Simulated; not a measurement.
Compare A (`C#CSCN`) with its isomer B (`CC(=N)C=S`).

Computed with an electronic-structure code on PBE0-D4/def2-TZVP structures; ΔE is electronic, products minus reactants. CCSD(T)/CBS adds triple-zeta CCSD(T) − MP2 to the extrapolated MP2 energy (def2 sets, frozen cores). DFT in def2-TZVPP. B3LYP here is the variant with VWN-RPA as its local correlation; programs differ in this. One conformer a species, not always the lowest.

(1) Which is lower in electronic energy at CCSD(T)/CBS, and by how much? (Estimate.)

(2) Give E(B) − E(A) in kcal/mol with B2PLYP, B3LYP, CCSD/def2-TZVPP, CCSD(T)/def2-SVP, BLYP-D4, ωB97M-V, HF/def2-TZVPP. (Estimate.)

(3) Does the order hold for the free energy at 298.15 K (harmonic terms from PBE0-D4)? (Best estimate.)

Largest T1 diagnostic: 0.014.

Results:

(1) The program gave: B, by 22.6 kcal/mol.

(2) Computed: B2PLYP -22.3, B3LYP -22.6, CCSD/def2-TZVPP -23.6, CCSD(T)/def2-SVP -31.2, BLYP-D4 -23.0, ωB97M-V -22.3, HF/def2-TZVPP -22.1. None reverses the order clearly.

(3) The calculation gave: Yes: G(B) − G(A) = -22.1 kcal/mol, for one conformer each.

Leaving LDA and LC-ωPBE aside and taking each functional with its dispersion term where it has one, the values, not all of them listed here, spread over 2.6 kcal/mol, from B97M-V to PBE-QIDH. At CCSD(T), def2-SVP lies −8.6 kcal/mol from the extrapolated value and def2-TZVPP −1.9 kcal/mol.

Wall-clock times of runs on species here (10 atoms): BLYP-D4/def2-TZVPP single point (2 runs), 1.6 to 2.6 s each; CCSD(T)/def2-SVP single point (2 runs), 3.3 to 4.4 s each; wB97M-V/def2-TZVPP single point (2 runs), 7 to 10 s each; PBE0-D4/def2-TZVP vibrational analysis (2 runs), 1.7 to 2.4 min each. They ran on 4 threads of AMD EPYC 7B13 (where recorded). Some hosts were shared, so the times are rough. The program was a development build.
